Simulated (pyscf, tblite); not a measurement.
## Routes from CH₄ + SeH•

Candidate steps break at most two bonds and form at most two. Each was searched with GFN2-xTB (tblite) first. PySCF, gas phase, ωB97X-D3(BJ)/def2-SVP geometries. MP2 and CC: frozen core, UHF for open shells. ΔMP2 is the change of the MP2 total energy from the triple- to the quadruple-zeta basis. Energies: CCSD(T)/def2-TZVPP + ΔMP2(QZVPP), kcal/mol, from the separated reactants, doublet surface; ΔG‡ with ideal gas, 1 atm, RRHO with modes under 100 cm⁻¹ raised to 100, one conformer, R ln 2 for chiral ones without a mode under 150 cm⁻¹.

```json
[
 {"products": "H₃C–SeH + H•", "type": "substitution at C", "ΔE‡": "55.9", "ΔE": "+41.2", "ΔG‡ 298 K": "60.0", "ΔG‡ 900 K": "74.4", "ν‡ (cm⁻¹)": "1408i"},
 {"products": "SeH• + CH₄", "type": "four-centre exchange", "ΔE‡": "74.3", "ΔE": "0.0", "ΔG‡ 298 K": "78.7", "ΔG‡ 900 K": "92.4", "ν‡ (cm⁻¹)": "2352i"}
]
```

Candidates for which no direct saddle was found, with how the search ended (this doesn't prove that none exists):
- •H₂C–SeH + H₂: search ended on a saddle between other species
- H₃C–Se• + H₂: search ended without exactly one imaginary mode

Plain bond fissions and candidates not yet searched are not listed, and one of them may be faster. Each barrier is that of the saddle found; lower ones may exist. The CCSD(T) − MP2 part came from the unnamed code, without density fitting, on the same reference. A UHF reference is spin-contaminated (<S²> up to 0.86), which harms MP2 most. The frozen core leaves the outer d or s,p core shells of the metals and heavy elements correlated in the MP2 and CC values, and def2-TZVPP describes them poorly, which can shift differences by a few kcal/mol. Left out: orbital degeneracy and the spin-orbit lowering of SeH, which is large for Br, Se, Te and I. Elements up to Kr have no core potential and no relativistic terms here.
